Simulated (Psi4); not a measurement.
# C2H4N+ (SMILES CC#[NH+]) at wB97M-V/aug-cc-pVDZ (sweep point 4)

What is the vertical ionisation energy of C2H4N+ at wB97M-V/aug-cc-pVDZ (sweep point 4)? Input form: a Python script.

The calculation is run with Psi4 1.11.

## 1. The system as given

The species is C2H4N+ (7 atoms), typed as a singlet with charge +1. SMILES: `CC#[NH+]`. The shape is that of a GFN2-xTB optimisation.

Bond lengths: C1–C2 1.386 Å, C2–N3 1.148 Å, C1–H4 1.095 Å, C1–H5 1.095 Å, C1–H6 1.095 Å, N3–H7 1.002 Å. Angles: C1–C2–N3 179.8°, C2–C1–H4 110.0°, C2–C1–H5 110.2°, C2–C1–H6 110.2°, C2–N3–H7 179.6°, H4–C1–H5 108.8°, H4–C1–H6 108.8°, H5–C1–H6 108.8°.

## 2. A single-point energy at wB97M-V/aug-cc-pVDZ (sweep point 4)

Input file run.py:

```python
import psi4

psi4.set_memory('1600 MB')
psi4.set_num_threads(1)
psi4.core.set_output_file('output.dat', False)

molecule = psi4.geometry("""
1 1
C     -1.29567182     0.98156154    -0.52487143
C      0.69526804    -0.51719914     0.28294869
N      2.34184310    -1.76477743     0.94637484
H     -2.82497048    -0.20656596    -1.25627103
H     -0.66518360     2.25816603    -2.02707142
H     -2.02257387     2.11114533     1.04985625
H      3.77128863    -2.86234926     1.52901520
units bohr
symmetry c1
""")

psi4.set_options({
    'basis': 'aug-cc-pVDZ',
    'reference': 'rks',
    'puream': True,
    'scf_type': 'pk',
    'dft_radial_points': 99,
    'dft_spherical_points': 590,
})

result = psi4.energy('wb97m-v', molecule=molecule)
print(f'wb97m-v energy: {result:.10f} Eh')
```

Started as:

```bash
$ python run.py
```

output.dat:

```text
=> Loading Basis Set <=

    Name: AUG-CC-PVDZ
    Role: ORBITAL
    Keyword: BASIS

         ---------------------------------------------------------
                                   SCF
                              RKS Reference
                        1 Threads,   1525 MiB Core
         ---------------------------------------------------------

  ==> Geometry <==

    Molecular point group: c1
    Full point group: C1

    Geometry (in Bohr), charge = 1, multiplicity = 1:

       Center              X                  Y                   Z               Mass
    ------------   -----------------  -----------------  -----------------  -----------------
         C           -1.862662318340     1.405723639223    -0.754186145180    12.000000000000
         C            0.128277541660    -0.093037040777     0.053633974820    12.000000000000
         N            1.774852601660    -1.340615330777     0.717060124820    14.003074004430
         H           -3.391960978340     0.217596139223    -1.485585745180     1.007825032230
         H           -1.232174098340     2.682328129223    -2.256386135180     1.007825032230
         H           -2.589564368340     2.535307429223     0.820541534820     1.007825032230
         H            3.204298131660    -2.438187160777     1.299700484820     1.007825032230

[... 136 lines left out ...]
                        Total Energy        Delta E     RMS |[F,P]|
[... 2 lines left out ...]
   @RKS iter   1:  -132.91074898471169   -2.66095e-01   4.48211e-03 ADIIS/DIIS
[... 1 line left out ...]
   @RKS iter   3:  -133.00889951678545   -4.22886e-02   9.30516e-04 ADIIS/DIIS
[... 1 line left out ...]
   @RKS iter   5:  -133.01312722742196   -2.77896e-04   3.54038e-05 DIIS
[... 1 line left out ...]
   @RKS iter   7:  -133.01313669859610   -7.07594e-07   1.32006e-06 DIIS
[... 1 line left out ...]
  Energy and wave function converged.
[... 24 lines left out ...]

    Final Occupation by Irrep:
              A
    DOCC [    11 ]
    NA   [    11 ]
    NB   [    11 ]

  @RKS Final Energy:  -133.01313672121310

   => Energetics <=

    Nuclear Repulsion Energy =             66.1842526001950375
    One-Electron Energy =                -302.7949939881378896
    Two-Electron Energy =                 116.8149296729780389
    DFT Exchange-Correlation Energy =     -13.3072312903643155
    Empirical Dispersion Energy =           0.0000000000000000
    VV10 Nonlocal Energy =                  0.0899062841160522
    Total Energy =                       -133.0131367212131011

Computation Completed

Properties will be evaluated at   0.000000,   0.000000,   0.000000 [a0]

Properties computed using the SCF density matrix

 Multipole Moments:

 ------------------------------------------------------------------------------------
     Multipole            Electronic (a.u.)      Nuclear  (a.u.)        Total (a.u.)
 ------------------------------------------------------------------------------------

 L = 1.  Multiply by 2.5417464519 to convert [e a0] to [Debye]
 Dipole X            :          2.1555608           -1.9917418            0.1638190
 Dipole Y            :         -1.6196476            1.4888568           -0.1307908
 Dipole Z            :          0.8735882           -0.8056220            0.0679662
 Magnitude           :                                                    0.2203686

 ------------------------------------------------------------------------------------

	total time  =         66 seconds =       1.10 minutes
```

The script printed:

```text
wb97m-v energy: -133.0131367212 Eh
```

It took 66 s on 1 thread of AMD EPYC 9R45 (Zen 5), shared host; peak memory 0.83 GiB.

## 3. Doublet [C2H4N]2+ at the same level

Input file calc.py:

```python
import psi4

psi4.set_memory('1600 MB')
psi4.set_num_threads(1)
psi4.core.set_output_file('c2h4n.out', False)

mol = psi4.geometry("""
2 2
C     -1.29567182     0.98156154    -0.52487143
C      0.69526804    -0.51719914     0.28294869
N      2.34184310    -1.76477743     0.94637484
H     -2.82497048    -0.20656596    -1.25627103
H     -0.66518360     2.25816603    -2.02707142
H     -2.02257387     2.11114533     1.04985625
H      3.77128863    -2.86234926     1.52901520
units au
symmetry c1
""")

options = {'reference': 'uks', 'puream': True, 'scf_type': 'pk', 'dft_radial_points': 99, 'dft_spherical_points': 590, 'maxiter': 150}
psi4.set_options(options)

E = psi4.energy('wb97m-v/aug-cc-pVDZ', molecule=mol)
print(f'total energy {E:.8f} hartree = {E * 27.211386:.5f} eV')
for k, v in sorted(psi4.core.scalar_variables().items()):
    print(f'{k:45s} {v:18.10f}')
```

Started as:

```bash
$ python calc.py
```

c2h4n.out:

```text
=> Loading Basis Set <=

    Name: AUG-CC-PVDZ
    Role: ORBITAL
    Keyword: BASIS

         ---------------------------------------------------------
                                   SCF
                              UKS Reference
                        1 Threads,   1525 MiB Core
         ---------------------------------------------------------

  ==> Geometry <==

    Molecular point group: c1
    Full point group: C1

    Geometry (in Bohr), charge = 2, multiplicity = 2:

       Center              X                  Y                   Z               Mass
    ------------   -----------------  -----------------  -----------------  -----------------
         C           -1.862662318340     1.405723639223    -0.754186145180    12.000000000000
         C            0.128277541660    -0.093037040777     0.053633974820    12.000000000000
         N            1.774852601660    -1.340615330777     0.717060124820    14.003074004430
         H           -3.391960978340     0.217596139223    -1.485585745180     1.007825032230
         H           -1.232174098340     2.682328129223    -2.256386135180     1.007825032230
         H           -2.589564368340     2.535307429223     0.820541534820     1.007825032230
         H            3.204298131660    -2.438187160777     1.299700484820     1.007825032230

[... 83 lines left out ...]
    Weights Tolerance      =       1.00E-15
[... 54 lines left out ...]
   @UKS iter SAD:  -132.64465419458995   -1.32645e+02   0.00000e+00
[... 1 line left out ...]
   @UKS iter   2:  -132.25576043431928   -4.24299e-02   2.03212e-03 DIIS/ADIIS
[... 1 line left out ...]
   @UKS iter   4:  -132.27954410987158   -1.83062e-03   2.03558e-04 DIIS/ADIIS
[... 1 line left out ...]
   @UKS iter   6:  -132.27986942643824   -7.36574e-05   3.25440e-05 DIIS
[... 1 line left out ...]
   @UKS iter   8:  -132.27990217494349   -4.33692e-06   4.07280e-06 DIIS
[... 1 line left out ...]
   @UKS iter  10:  -132.27990282029154   -7.47861e-08   5.29328e-07 DIIS
[... 9 lines left out ...]
   @Spin Contamination Metric:   1.997721808E-02
[... 1 line left out ...]
   @S^2 Observed:                7.699772181E-01
[... 1 line left out ...]
   @S   Observed:                5.000000000E-01
[... 35 lines left out ...]
    Final Occupation by Irrep:
              A
    DOCC [    10 ]
    SOCC [     1 ]
    NA   [    11 ]
    NB   [    10 ]

  @UKS Final Energy:  -132.27990282029154

   => Energetics <=

    Nuclear Repulsion Energy =             66.1842526001950375
    One-Electron Energy =                -295.6324219210781621
    Two-Electron Energy =                 110.1930446969329296
    DFT Exchange-Correlation Energy =     -13.1115920951042106
    Empirical Dispersion Energy =           0.0000000000000000
    VV10 Nonlocal Energy =                  0.0868138987628751
    Total Energy =                       -132.2799028202915395

  UHF NO Occupations:
  HONO-2 :    9  A 1.9992036
  HONO-1 :   10  A 1.9912953
  HONO-0 :   11  A 1.0000000
  LUNO+0 :   12  A 0.0087047
  LUNO+1 :   13  A 0.0007964
  LUNO+2 :   14  A 0.0002788
  LUNO+3 :   15  A 0.0001445

Computation Completed

Properties will be evaluated at   0.000000,   0.000000,   0.000000 [a0]

Properties computed using the SCF density matrix

 Multipole Moments:

 ------------------------------------------------------------------------------------
     Multipole            Electronic (a.u.)      Nuclear  (a.u.)        Total (a.u.)
 ------------------------------------------------------------------------------------

 L = 1.  Multiply by 2.5417464519 to convert [e a0] to [Debye]
 Dipole X            :          1.7967811           -1.9917418           -0.1949607
 Dipole Y            :         -1.4704184            1.4888568            0.0184385
 Dipole Z            :          0.7294590           -0.8056220           -0.0761630
 Magnitude           :                                                    0.2101201

 ------------------------------------------------------------------------------------

	total time  =        102 seconds =       1.70 minutes
```

The script printed:

```text
total energy -132.27990282 hartree = -3599.51950 eV
CURRENT ENERGY                                   -132.2799028203
CURRENT REFERENCE ENERGY                         -132.2799028203
DD SOLVATION ENERGY                                 0.0000000000
DFT FUNCTIONAL TOTAL ENERGY                      -132.2799028203
DFT TOTAL ENERGY                                 -132.2799028203
DFT VV10 ENERGY                                     0.0868138988
DFT XC ENERGY                                     -13.1115920951
GRID ELECTRONS ALPHA                               10.9999999979
GRID ELECTRONS BETA                                 9.9999999676
GRID ELECTRONS TOTAL                               20.9999999655
NUCLEAR REPULSION ENERGY                           66.1842526002
ONE-ELECTRON ENERGY                              -295.6324219211
PCM POLARIZATION ENERGY                             0.0000000000
PE ENERGY                                           0.0000000000
SCF ITERATION ENERGY                             -132.2799028203
SCF ITERATIONS                                     10.0000000000
SCF TOTAL ENERGY                                 -132.2799028203
TWO-ELECTRON ENERGY                               110.1930446969
XC GRID RADIAL POINTS                              99.0000000000
XC GRID SPHERICAL POINTS                          590.0000000000
XC GRID TOTAL POINTS                           392916.0000000000
```

Run time: 1.7 min. Hardware: 1 thread of AMD EPYC 9R45 (Zen 5), shared host; peak memory 0.82 GiB.

## 4. Results

At wB97M-V/aug-cc-pVDZ (sweep point 4):

| quantity | value |
| --- | --- |
| singlet C2H4N+: total energy | -133.01314 Eh |
| singlet C2H4N+: HOMO energy | -19.46 eV |
| singlet C2H4N+: LUMO energy | -4.52 eV |
| singlet C2H4N+: HOMO–LUMO gap | 14.94 eV |
| doublet [C2H4N]2+: total energy | -132.27990 Eh |
| doublet [C2H4N]2+: HOMO energy (highest over α and β) | -27.32 eV |
| doublet [C2H4N]2+: LUMO energy (lowest over α and β) | -20.42 eV |
| doublet [C2H4N]2+: ⟨S²⟩ | 0.770 |
| vertical ionisation energy (to the doublet dication) | 19.952 eV |

The vertical ionisation energy comes to 19.95 eV (1925 kJ/mol). −ε(HOMO) before ionisation, 19.46 eV, is 0.49 eV below this ionisation energy.
